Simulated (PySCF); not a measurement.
**TDDFT beside published excitation energies**

Published values to compare with (the computed states carry no symmetry labels, so the two lists aren't matched line by line):

```
    state  E (eV)      f   kind of transition  source
3B1(n→π*)    3.57         vertical absorption     [1]
3B2(π→π*)    3.74         vertical absorption     [1]
1B1(n→π*)    3.80  0.000  vertical absorption     [1]
3B2(π→π*)    4.24         vertical absorption     [1]
3A2(n→π*)    4.32         vertical absorption     [1]
1A2(n→π*)    4.52         vertical absorption     [1]
1B2(π→π*)    4.89  0.025  vertical absorption     [1]
1B2(π→π*)    6.21  0.373  vertical absorption     [1]
1B2(n→3s)    7.20  0.034  vertical absorption     [1]
```

[1] computed, theoretical best estimate (aug-cc-pVTZ, frozen core, CC3 geometry), gas; Veril, Scemama, Caffarel, Lipparini, Boggio-Pasqua, Jacquemin, Loos, WIREs Comput. Mol. Sci. 2021, 11, e1517 (QUESTDB)

Maleimide, C4H3NO2.
SMILES with atom numbers: `[O:1]=[C:2]1[CH:3]=[CH:4][C:5](=[O:6])[NH:7]1` (hydrogens: H8 on C3; H9 on C4; H10 on N7)

The calculation used TDDFT B3LYP/def2-SVPD, vertical, gas phase, core orbitals frozen in the response in PySCF 2.14.0, density-fitted response routines. Isolated species at its PBE0-D3(BJ)/def2-SVP geometry, gas phase.

Computed singlets: 3.45 eV (f 0.000); 4.21 eV (f 0.000); 4.54 eV (f 0.004); 5.76 eV (f 0.323); 7.21 eV (f 0.000); 7.42 eV (f 0.002); 7.45 eV (f 0.016); 7.73 eV (f 0.003); 7.87 eV (f 0.018); 7.92 eV (f 0.003). Computed triplets (Tamm–Dancoff): 3.06, 3.45, 3.78, 3.81 eV.

Task: How does the lowest computed singlet compare with the best estimate listed for the lowest singlet (vertical absorption)?

Result: 3.45 eV against 3.80 eV for 1B1(n→π*) [1]: a difference of -0.35 eV. Geometry and basis of the two calculations needn't be the same.

Task: How does the lowest computed triplet compare with the best estimate listed for the lowest triplet (vertical absorption)?

Result: 3.06 eV against 3.57 eV for 3B1(n→π*) [1]: a difference of -0.51 eV. Geometry and basis of the two calculations needn't be the same.

All these states lie below the vertical ionisation energy of 10.31 eV (ΔSCF).

Timing: the TDDFT B3LYP/def2-SVPD run behind this (10 atoms in its input) took 1.8 min (wall time) on one thread (processor not recorded).
